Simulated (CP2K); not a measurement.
# H3O+ (oxonium) at AM1

Aim: the energy change on altering one bond length of H3O+ (oxonium) at AM1, from 2 runs. 

The results are computed with CP2K 2026.2.

5 further runs of the same task are left out: 1 that didn't finish, 4 set aside as unsound or not needed.

### Step 1. The molecule

H3O+ has 4 atoms, charge +1, and is taken as a singlet. As SMILES, `[OH3+]`. Geometry: relaxed at PBE0-D4/def2-TZVP.

Bond lengths: O1–H2 0.978 Å, O1–H3 0.978 Å, O1–H4 0.978 Å. Angles: H2–O1–H3 113.0°, H2–O1–H4 113.0°, H3–O1–H4 113.0°.

### Step 2. The energy at AM1

gas.inp reads:

```
&FORCE_EVAL
  METHOD QUICKSTEP
  &DFT
    CHARGE 1
    MULTIPLICITY 1
    &QS
      METHOD AM1
      EPS_DEFAULT 1.0E-10
      &SE
        &COULOMB
          CUTOFF [angstrom] 50
          RC_RANGE [angstrom] 0
        &END
        &EXCHANGE
          CUTOFF [angstrom] 50
          RC_RANGE [angstrom] 0
        &END
      &END
    &END
    ! no periodic images
    &POISSON
      PERIODIC NONE
      POISSON_SOLVER ANALYTIC
    &END
    ! self-consistent field
    &SCF
      SCF_GUESS ATOMIC
      EPS_SCF 1.0E-06
      MAX_SCF 40
      &OT ON
        MINIMIZER DIIS
        PRECONDITIONER FULL_SINGLE_INVERSE
      &END
      &OUTER_SCF
        EPS_SCF 1.0E-06
        MAX_SCF 8
      &END
    &END
    ! extra output
    &PRINT
      &MOMENTS
        PERIODIC F
        REFERENCE COM
        MAX_MOMENT 1
      &END
      &MO_CUBES
        NLUMO 3
        NHOMO -1
        WRITE_CUBE F
      &END
      &HIRSHFELD OFF
      &END
    &END
  &END
  &SUBSYS
    ! vacuum box
    &CELL
      ABC [angstrom] 8.6 9.4 9.6
      PERIODIC NONE
    &END
    &COORD
      O      0.181970    -0.056700    -0.052760
      H      0.219060     0.918440     0.015140
      H     -0.408890    -0.368290    -0.767380
      H      0.007860    -0.493450     0.805020
    &END
    &TOPOLOGY
      &CENTER_COORDINATES
      &END
    &END
  &END
&END

&GLOBAL
  PROJECT_NAME gas
  RUN_TYPE ENERGY
  PRINT_LEVEL MEDIUM
&END
```

Launch:

```bash
OMP_NUM_THREADS=1 cp2k.psmp -i gas.inp > gas.out 2>&1
```

The program printed, cut to the lines that bear on the results:

```text
CP2K| version string:                                       CP2K version 2026.2
[...]
 GLOBAL| Method name                                                        CP2K
[...]
 GLOBAL| Run type                                                         ENERGY
[...]
                             - Atoms:                                          4
[...]
                             - Spherical basis functions:                      7
[...]
 Number of electrons:                                                          8
[...]
     1 OT DIIS     0.80E-01    0.0     0.79609510       -10.7260289593 -1.07E+01
[...]
    39 OT DIIS     0.80E-01    0.0     0.00000083       -12.9852679745 -2.93E-11
  *** SCF run converged in    39 steps ***
  Core-core repulsion energy [eV]:                            225.09367052966138
  Core Hamiltonian energy [eV]:                              -578.24391651835731
  Two-electron integral energy [eV]:                           -0.39373069142931
  Electronic energy [eV]:                                    -578.44078186407205
  Total energy [eV]:                                         -353.34711133441061
  Atomic reference energy [eV]:                               359.64959261998291
  Heat of formation [kcal/mol]:                               145.33868266074609
[...]
 SE_DIPOLE| Moment [Debye]          1.71644350      -0.53498709      -0.49757287
 SE_DIPOLE| Derivative [a.u.]       0.00000000       0.00000000       0.00000000
 *** WARNING in qs_scf_post_se.F:140 :: Printing of MO cube files not ***
 *** implemented for Semi-Empirical method.                           ***
 ENERGY| Total FORCE_EVAL ( QS ) energy [hartree]            -12.985267974501610
[...]
```

Wall time 0.5 s (1 thread of Arm Neoverse V1, shared host).

### Step 3. The distorted shape at the same level

run.inp reads:

```
&FORCE_EVAL
    METHOD QUICKSTEP
    &DFT
        CHARGE 1
        &QS
            METHOD AM1
            EPS_DEFAULT 1.0E-10
            &SE
                &COULOMB
                    CUTOFF [angstrom] 50
                    RC_RANGE [angstrom] 0
                &END COULOMB
                &EXCHANGE
                    CUTOFF [angstrom] 50
                    RC_RANGE [angstrom] 0
                &END EXCHANGE
            &END SE
        &END QS
        &POISSON
            PERIODIC NONE
            POISSON_SOLVER ANALYTIC
        &END POISSON
        &SCF
            SCF_GUESS ATOMIC
            EPS_SCF 1.0E-06
            MAX_SCF 40
            &OT
                MINIMIZER DIIS
                PRECONDITIONER FULL_SINGLE_INVERSE
            &END OT
            &OUTER_SCF
                EPS_SCF 1.0E-06
                MAX_SCF 8
            &END OUTER_SCF
        &END SCF
        ! extra output
        &PRINT
            &MOMENTS
                PERIODIC F
                REFERENCE COM
                MAX_MOMENT 1
            &END MOMENTS
            &MO_CUBES
                NLUMO 3
                NHOMO -1
                WRITE_CUBE F
            &END MO_CUBES
            &HIRSHFELD OFF
            &END HIRSHFELD
        &END PRINT
    &END DFT
    ! atoms, cell and kinds
    &SUBSYS
        ! box in angstrom
        &CELL
            ABC 8.7 9.4 9.7
            PERIODIC NONE
        &END CELL
        &COORD
            O      0.270577    -0.009973     0.054407
            H      0.307667     0.965167     0.122307
            H     -0.408890    -0.368290    -0.767380
            H      0.096467    -0.446723     0.912187
        &END COORD
        &TOPOLOGY
            &CENTER_COORDINATES
            &END CENTER_COORDINATES
        &END TOPOLOGY
    &END SUBSYS
&END FORCE_EVAL

&GLOBAL
    PROJECT_NAME run
    RUN_TYPE ENERGY
    PRINT_LEVEL MEDIUM
&END GLOBAL
```

Launch:

```bash
OMP_NUM_THREADS=1 cp2k.psmp -i run.inp -o run.out
```

The program printed, cut to the lines that bear on the results:

```text
CP2K| version string:                                       CP2K version 2026.2
[...]
 GLOBAL| Method name                                                        CP2K
[...]
 GLOBAL| Run type                                                         ENERGY
[...]
                             - Atoms:                                          4
[...]
                             - Spherical basis functions:                      7
[...]
 Number of electrons:                                                          8
[...]
     1 OT DIIS     0.80E-01    0.0     0.76245773       -10.8868074912 -1.09E+01
[...]
     3 OT DIIS     0.80E-01    0.0     0.00000098       -12.9776752054 -5.20E-11
  *** SCF run converged in     3 steps ***
  Core-core repulsion energy [eV]:                            217.85803652930886
  Core Hamiltonian energy [eV]:                              -578.76035102713138
  Two-electron integral energy [eV]:                           15.52362583490130
  Electronic energy [eV]:                                    -570.99853810968079
  Total energy [eV]:                                         -353.14050158037190
  Atomic reference energy [eV]:                               359.64959261998291
  Heat of formation [kcal/mol]:                               150.10321715378498
[...]
 SE_DIPOLE| Moment [Debye]          2.00033446      -0.36086169      -0.11061132
 SE_DIPOLE| Derivative [a.u.]       0.00000000       0.00000000       0.00000000
 *** WARNING in qs_scf_post_se.F:140 :: Printing of MO cube files not ***
 *** implemented for Semi-Empirical method.                           ***
 ENERGY| Total FORCE_EVAL ( QS ) energy [hartree]            -12.977675205419089
[...]
```

Wall time 0.52 s (1 thread of Arm Neoverse V1, shared host).

### Step 4. Summary of results

Level: AM1.

| quantity | value |
| --- | --- |
| first shape: total energy | -12.98527 Eh |
| first shape: heat of formation | 145.3 kcal/mol |
| distorted shape: total energy | -12.97768 Eh |
| distorted shape: heat of formation | 150.1 kcal/mol |
| energy change with the O1–H3 bond stretched from 0.978 to 1.125 Å | 0.207 eV |

In words: With the O1–H3 bond stretched from 0.978 to 1.125 Å the energy rises by 0.21 eV (19.9 kJ/mol). The first shape isn't relaxed at this level, so the change isn't measured from a minimum.
